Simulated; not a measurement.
Input file for the program: R-RI-MP2/aug-cc-pVTZ on NH3 (SMILES N) with ghost functions, monomers drawn apart or pushed together. Files ending in .json are basis or fitting sets from the Basis Set Exchange.

Input:
```yaml
crystal:
  periodic: [false, false, false]
  atoms:
    - {symbol: N, position_ang: [-0.00899791, -0.09882619, -0.11896574]}
    - {symbol: H, position_ang: [-1.02158851, -0.08224058, -0.17192577]}
    - {symbol: H, position_ang: [0.31877598, 0.83279346, -0.34891244]}
    - {symbol: H, position_ang: [0.32127543, -0.72331527, -0.84607353]}
basis:
  gaussian:
    orbitals: aug-cc-pVTZ
    fitting: {mean_field: def2-universal-JKFIT, correlation: aug-cc-pVTZ-RIFIT.json}
    ghost_atoms:
      - {symbol: F, position_ang: [-1.04517447, -0.45910482, 3.96426425]}
      - {symbol: C, position_ang: [0.27755332, -0.35380545, 3.62980276]}
      - {symbol: F, position_ang: [0.72694617, 0.86512137, 4.05827448]}
      - {symbol: H, position_ang: [0.36801352, -0.40286741, 2.54394235]}
      - {symbol: H, position_ang: [0.82773256, -1.12859774, 4.16721866]}
magnetization: {spin_polarized: false}
correlation: {method: mp2, electrons: outside_noble_gas}
scf: {lower_state_search: off}
```

**Question.** Give the final energy of this run.

**Answer.** -56.4606 hartree.
